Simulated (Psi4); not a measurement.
# BLYP/def2-SVPD run of BPH3F (SMILES FBP)

Aim: the vertical singlet–triplet gap of BPH3F at BLYP/def2-SVPD, from 2 runs. 

The results are computed with Psi4 1.11.

1 further run of the same task is left out (set aside as unsound or not needed).

**1. The molecule**

BPH3F has 6 atoms, charge 0, and is taken as a singlet. SMILES: `FBP`. The shape is that of a GFN2-xTB optimisation. This is one conformer, not always the lowest.

Bond lengths: F1–B2 1.315 Å, B2–P3 1.888 Å, B2–H4 1.174 Å, P3–H5 1.380 Å, P3–H6 1.381 Å. Angles: F1–B2–P3 119.3°, F1–B2–H4 116.7°, P3–B2–H4 123.7°, B2–P3–H5 98.2°, B2–P3–H6 98.4°, H5–P3–H6 95.7°.

**2. Energy and forces at BLYP/def2-SVPD**

bfh3p.inp reads:

```
memory 1600 MB

molecule mol {
  0 1
  F     -1.238930    -1.193530     0.673800
  B     -0.166900    -0.827020     0.005390
  P      0.654190     0.824070     0.409390
  H      0.286690    -1.614800    -0.737810
  H      0.951110     1.217450    -0.879180
  H     -0.486160     1.593830     0.528400
  symmetry c1
}

set basis def2-SVPD
set reference rks
set puream true
set e_convergence 1e-09
set d_convergence 1e-08
set scf_type pk
set dft_radial_points 99
set dft_spherical_points 590

gradient("blyp")
```

Launch:

```sh
$ psi4 -i bfh3p.inp -o bfh3p.out -n 1
```

bfh3p.out, cut to the lines that bear on the results:

```text
[...]
  Running in c1 symmetry.
[...]
  Nuclear repulsion =   89.428122497960914
[...]
  Multiplicity = 1
[...]
  Nalpha       = 16
  Nbeta        = 16
[...]
    Number of basis functions: 91
[...]
   @RKS iter   1:  -467.52879792252463   -2.14547e-01   5.35049e-03 ADIIS/DIIS
[...]
   @RKS iter  12:  -467.66092217377587   -2.27374e-12   2.78051e-09 DIIS
[...]
    Orbital Energies [Eh]
    ---------------------
    Doubly Occupied:
       1A    -76.359548     2A    -24.321487     3A     -6.607082
       4A     -6.309093     5A     -4.539303     6A     -4.537674
       7A     -4.534511     8A     -1.104115     9A     -0.597295
      10A     -0.495753    11A     -0.426780    12A     -0.413625
      13A     -0.384247    14A     -0.352395    15A     -0.290326
      16A     -0.236173
[...]
  @RKS Final Energy:  -467.66092217377587
   => Energetics <=
    Nuclear Repulsion Energy =             89.4281224979609135
    One-Electron Energy =                -823.3896704603009766
    Two-Electron Energy =                 305.1391462680214204
    DFT Exchange-Correlation Energy =     -38.8385204794572090
    Empirical Dispersion Energy =           0.0000000000000000
    VV10 Nonlocal Energy =                  0.0000000000000000
    Total Energy =                       -467.6609221737758730
[...]
 Multipole Moments:
 ------------------------------------------------------------------------------------
     Multipole            Electronic (a.u.)      Nuclear  (a.u.)        Total (a.u.)
 ------------------------------------------------------------------------------------
 L = 1.  Multiply by 2.5417464519 to convert [e a0] to [Debye]
 Dipole X            :         -1.3248739            1.4303349            0.1054610
 Dipole Y            :         -2.0520150            2.2777050            0.2256900
 Dipole Z            :          1.7630876           -2.0361758           -0.2730882
 Magnitude           :                                                    0.3696419
[...]
  -Total Gradient:
     Atom            X                  Y                   Z
    ------   -----------------  -----------------  -----------------
       1        0.022372960521     0.007464568262    -0.014326463929
       2       -0.007407378187    -0.005909063810     0.004609369363
       3       -0.017947719106     0.005645989583    -0.019566523370
       4       -0.008591510579     0.010933491087     0.012005343341
       5       -0.007402663523    -0.005324587538     0.021797472723
       6        0.018979164027    -0.012789214254    -0.004504876803
[...]
```

Wall time 16 s (1 thread of Intel Xeon Platinum 8488C (Sapphire Rapids), shared host); peak memory 0.76 GiB.

**3. The triplet**

input.dat reads:

```
memory 1600 mb

molecule geom {
  0 3
  F     -1.238930    -1.193530     0.673800
  B     -0.166900    -0.827020     0.005390
  P      0.654190     0.824070     0.409390
  H      0.286690    -1.614800    -0.737810
  H      0.951110     1.217450    -0.879180
  H     -0.486160     1.593830     0.528400
  symmetry c1
}

set {
  basis                def2-SVPD
  reference            uks
  puream               true
  e_convergence        1e-09
  d_convergence        1e-08
  scf_type             pk
  dft_radial_points    99
  dft_spherical_points 590
  maxiter              200
}

e_tot, wfn = gradient("blyp", return_wfn=True)
oeprop(wfn, "MULLIKEN_CHARGES", "QUADRUPOLE", "DIPOLE")
```

Launch:

```sh
$ psi4 -i input.dat -o output.dat -n 1
```

output.dat, cut to the lines that bear on the results:

```text
[...]
  Running in c1 symmetry.
[...]
  Nuclear repulsion =   89.428122497960914
[...]
  Multiplicity = 3
[...]
  Nalpha       = 17
  Nbeta        = 15
[...]
    Number of basis functions: 91
[...]
   @UKS iter   1:  -467.26195395303705    5.22972e-02   6.58267e-03 ADIIS/DIIS
[...]
   @UKS iter  14:  -467.50526592680649   -9.83391e-12   8.27382e-09 DIIS
[...]
   @S^2 Observed:                2.003413947E+00
[...]
  @UKS Final Energy:  -467.50526592680649
   => Energetics <=
    Nuclear Repulsion Energy =             89.4281224979609135
    One-Electron Energy =                -822.7600923514073656
    Two-Electron Energy =                 304.6467036005851696
    DFT Exchange-Correlation Energy =     -38.8199996739451549
    Empirical Dispersion Energy =           0.0000000000000000
    VV10 Nonlocal Energy =                  0.0000000000000000
    Total Energy =                       -467.5052659268064872
[...]
  -Total Gradient:
     Atom            X                  Y                   Z
    ------   -----------------  -----------------  -----------------
       1        0.041388199620     0.007311441701    -0.031168010659
       2       -0.013761788400     0.018510171472     0.008262821355
       3       -0.016516045808     0.008542002392    -0.013022455501
       4       -0.017460313473     0.005593800512     0.019833443442
       5       -0.015777341131    -0.015204370998     0.022896387685
       6        0.022129830301    -0.024732388690    -0.006788282627
[...]
 Multipole Moments:
 ------------------------------------------------------------------------------------
     Multipole            Electronic (a.u.)      Nuclear  (a.u.)        Total (a.u.)
 ------------------------------------------------------------------------------------
 L = 1.  Multiply by 2.5417464519 to convert [e a0] to [Debye]
 Dipole X            :         -0.9235500            1.4303349            0.5067849
 Dipole Y            :         -1.3366150            2.2777050            0.9410899
 Dipole Z            :          2.0277047           -2.0361758           -0.0084711
 Magnitude           :                                                    1.0689027
 L = 2.  Multiply by 1.3450342976 to convert [e a0^2] to [Debye ang]
 Quadrupole XX       :        -97.0728722           76.9610326          -20.1118396
 Quadrupole XY       :        -78.4470525           78.4741426            0.0270901
[...]
```

It took 26 s on 1 thread of Intel Xeon Platinum 8488C (Sapphire Rapids), shared host; peak memory 0.76 GiB.

**4. Outcome**

Level: BLYP/def2-SVPD.

| quantity | value |
| --- | --- |
| singlet: total energy | -467.66092 Eh |
| singlet: dipole moment | 0.94 D |
| singlet: HOMO energy | -6.43 eV |
| singlet: LUMO energy | -2.02 eV |
| singlet: HOMO–LUMO gap | 4.41 eV |
| singlet: largest force on an atom | 1.419 eV/Å |
| triplet: total energy | -467.50527 Eh |
| triplet: dipole moment | 2.72 D |
| triplet: HOMO energy (highest over α and β) | -2.36 eV |
| triplet: ⟨S²⟩ | 2.003 |
| triplet: largest force on an atom | 2.691 eV/Å |
| vertical energy of the triplet above the singlet | 4.236 eV |

What this shows: At this shape the triplet lies 4.24 eV (98 kcal/mol) above the singlet. The largest force (singlet) is 1.42 eV/Å: the shape isn't a stationary point for this species at this level.
